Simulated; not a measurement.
# H3O (doublet): inputs that go wrong at distance H1–H2 along a hydrogen transfer = 0.693 Å

1 input is run for H3O (doublet) as typed; the log has to tell whether the result can be used and what must change.

Computed with an electronic-structure code, Gaussian basis. Level: the settings change from run to run.

### 1 What is computed

The geometry derives from fragments relaxed apart (PBE0/def2-TZVP) and kept rigid, so it is no stationary point. A hydrogen atom is moved between rigid fragments.

4 atoms, charge 0, spin multiplicity 2.

Atoms are counted from 1 here; the program's logs count them from 0.

Bond lengths: H1–H2 0.693 Å, H2–O3 1.259 Å, O3–H4 0.973 Å. Angles: H1–H2–O3 180.0°, H2–O3–H4 105.0°.

### 2 Try 1

Contents of in.yaml:

```yaml
crystal:
  periodic: [false, false, false]
  atoms:
    - {symbol: H, position_ang: [-1.795211, 0.049803, 0.000000]}
    - {symbol: H, position_ang: [-1.102211, 0.049803, 0.000000]}
    - {symbol: O, position_ang: [0.156789, 0.049803, 0.000000]}
    - {symbol: H, position_ang: [0.408648, -0.890147, 0.000000]}
basis:
  gaussian: {orbitals: 6-31G}
magnetization: {spin_polarized: false, initial_magnetization: 1}
correlation: {method: sc_nevpt2, electrons: outside_noble_gas}
```

Command:

```
$ dft run in.yaml --threads 1 --pin off --events-out ev --progress --plain --max-ram 2393MiB
```

Standard output:

```text
Error: this correlation method needs an active space: name one as the reference
```

Wall time 0.03 s (1 thread of AMD EPYC 9R45, shared host).

Diagnosis: The run was refused. This method needs an active space and has none. Cure: add an active_space block.

### 3 Summary

```
try              level    ended                                           cause    time
  1  'sc_nevpt2'/6-31G  refused  this method needs an active space and has none  0.03 s
```

1 refused.
